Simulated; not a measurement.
Two isomers of C4H3Cl: A = `ClC1=CC=C1`, B = `ClC=C1C=C1`.

Isolated molecules relaxed with PBE0-D4/def2-TZVP; ΔE leaves out vibrations. CCSD(T)/CBS is the MP2 limit (def2-TZVPP, def2-QZVPP) plus CCSD(T) − MP2 in def2-TZVPP, frozen cores. DFT in def2-TZVPP. B3LYP here is the variant with VWN-RPA as its local correlation; programs differ in this.

Problem. Which isomer does CCSD(T)/CBS put lower? Give the gap. (An estimate is asked.)

Solution. Computed: B, by 6.8 kcal/mol.

Problem. Give E(B) − E(A) in kcal/mol with LDA (SPW92), ωB97M-V, PBE-D4, B3LYP-D4, r2SCAN-D4, BLYP-D4, PBE0-D4. (Best estimate.)

Solution. The program gave: LDA (SPW92) -10.6, ωB97M-V -11.1, PBE-D4 -11.1, B3LYP-D4 -12.7, r2SCAN-D4 -14.0, BLYP-D4 -11.4, PBE0-D4 -12.5. None reverses the order clearly.

Problem. Does the order hold for the free energy at 298.15 K (harmonic terms from PBE0-D4)? (An estimate is asked.)

Solution. The calculation gave: Yes: G(B) − G(A) = -7.1 kcal/mol.

Largest T1 diagnostic: 0.012.

From PBE to PBE0 (25 % exact exchange), in def2-TZVPP and without D4, E(B) − E(A) moves by −1.3 kcal/mol. In def2-TZVPP, CCSD(T) changes the Hartree–Fock value by +10.2 kcal/mol (the triples alone add +1.7 kcal/mol) and MP2 changes it by +7.9 kcal/mol.

Wall-clock times of runs on species here (8 atoms): BLYP-D4/def2-TZVPP single point (2 runs), 2 to 2.3 s each; B3LYP-D4/def2-TZVPP single point (2 runs), 4.3 to 4.5 s each; MP2/def2-QZVPP single point (2 runs), 18 to 21 s each; PBE0-D4/def2-TZVP vibrational analysis (2 runs), 2 to 2.1 min each. They ran on 2 threads of Arm Neoverse V2. The hosts were shared with other jobs. The program was a development build.
